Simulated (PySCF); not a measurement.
Gas-phase reaction: 2 C3H4 (allene) + 2 C3H8 → 3 C4H8 (1-butene)

Computed with PySCF and rigid-rotor harmonic-oscillator thermochemistry at 1 bar. 'Table' is the NASA 1993 thermochemical table (part measured, part estimated). S°(298 K) at PBE0/def2-TZVP differs from the NASA 1993 table for C4H8 (1-butene) (-15 J/mol/K); whether the harmonic model or the table's entry is off was not settled. † marks an energy on the PBE0/def2-TZVP geometry and frequencies. CCSD(T) freezes the core. All species are closed-shell singlets. B3LYP is the form with VWN-RPA correlation. CCSD(T) isn't extrapolated to the basis-set limit. The harmonic model lacks anharmonicity and excited electronic states, which grow with temperature; levels with a mode under 35 cm⁻¹ are left out. Internal rotation in C3H8, C4H8 (1-butene) is treated as a harmonic vibration of one conformer, which makes the entropy rough.

ΔH° and ΔS° at 298 K: table -174 kJ, -104 J/K; B3LYP/def2-TZVP† -123 kJ, -143 J/K; BLYP/def2-TZVP† -98 kJ, -143 J/K; CCSD(T)/def2-SVP† -172 kJ, -143 J/K; HF/def2-TZVP† -144 kJ, -143 J/K.

Problem. With the heat capacities included, give log10 K at 600, 800, 1200, 1400, 2000 K for each.

Solution. 
```csv
T (K),table,B3LYP/def2-TZVP†,BLYP/def2-TZVP†,CCSD(T)/def2-SVP†,HF/def2-TZVP†
600,9.6,3.2,1.0,7.5,5.0
800,5.8,0.5,-1.1,3.7,1.8
1200,2.0,-2.1,-3.2,0.0,-1.2
1400,0.9,-2.8,-3.8,-1.0,-2.1
2000,-1.0,-4.1,-4.7,-2.8,-3.5
```
Ten kJ in ΔG° is worth 0.87 decades in K at 600 K and 0.26 at 2000 K. Holding ΔH° and ΔS° at their 298 K values would give -0.9 (table), -4.3 (B3LYP/def2-TZVP†), -4.9 (BLYP/def2-TZVP†) at 2000 K.
